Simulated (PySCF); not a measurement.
Molecule: SMILES CC(C)C=O, C4H8O.

Atom-mapped SMILES (the numbers label the heavy atoms): `[CH3:1][CH:2]([CH3:3])[CH:4]=[O:5]`; H(Xn) means a hydrogen on atom n.

Geometry PBE0-D3(BJ)/def2-SVP throughout; GIAO in PySCF, gas phase, one conformer, non-relativistic; equivalent atoms averaged; functional PBE0.

Task: How do the absolute shieldings σ depend on the basis set? (ppm; last column core-seconds on shared hosts with different chips, so compare them loosely)

Result: 
```
    basis set  functions     C4     C2  C1/C3      O5  H(C4)  H(C2)  H(C1)/H(C3)  core-s
       STO-3G         33   99.4  197.0  213.7  -263.2  23.23  30.70        31.53     4.1
        6-31G         61    1.9  156.8  182.9  -337.7  22.01  30.24        31.38     7.3
     pcSseg-0         61  -25.0  149.2  175.3  -425.7  22.59  30.66        31.53     4.3
       6-31G*         86    3.3  153.6  178.5  -280.8  22.18  29.78        30.91     9.1
     def2-SVP        110   -3.0  152.6  178.2  -300.6  21.91  29.45        30.42      13
      cc-pVDZ        110   -0.4  151.7  180.1  -300.4  21.59  29.37        30.31     8.3
     pcSseg-1        125  -22.9  139.7  168.3  -351.9  21.53  29.34        30.21     8.4
6-311+G(2d,p)        183  -19.8  140.9  171.3  -320.1  21.44  29.27        30.49      26
  aug-cc-pVDZ        187   -5.7  149.1  179.9  -281.8  21.23  29.13        30.26      20
    def2-TZVP        203  -20.9  140.3  170.6  -326.3  21.45  29.24        30.46      32
     IGLO-III        255  -28.7  136.5  167.6  -338.3  21.31  29.13        30.31      28
      cc-pVTZ        262  -18.5  142.0  171.5  -324.9  21.35  29.14        30.25      34
     pcSseg-2        292  -29.7  136.6  167.6  -340.1  21.25  29.04        30.19      32
```

Task: Which nucleus moves most, in ppm?

Result: O5 (aldehyde oxygen): from -425.7 ppm with pcSseg-0 to -263.2 ppm with STO-3G. The smallest spread is 1.34 ppm, at H(C1)/H(C3). Proton shifts span only some 12 ppm, so a few tenths of a ppm matter as much there as several ppm in carbon.

Task: Taking the largest basis, pcSseg-2 (292 functions), as the yardstick, rank the others by their worst heavy-atom deviation.

Result: IGLO-III 1.8 ppm (255 functions), pcSseg-1 11.8 ppm (125 functions), def2-TZVP 13.9 ppm (203 functions), cc-pVTZ 15.2 ppm (262 functions), 6-311+G(2d,p) 20.0 ppm (183 functions), 6-31G 31.6 ppm (61 functions), def2-SVP 39.6 ppm (110 functions), cc-pVDZ 39.7 ppm (110 functions), aug-cc-pVDZ 58.3 ppm (187 functions), 6-31G* 59.3 ppm (86 functions), pcSseg-0 85.6 ppm (61 functions), STO-3G 129.2 ppm (33 functions).

A small basis that lands close on one nucleus may do so by chance; judge by the trend and by all nuclei.

Hardware for the timed runs behind this: one thread of Arm Neoverse V1 or Intel Xeon Platinum 8488C (where recorded). Some machines were shared with other jobs.
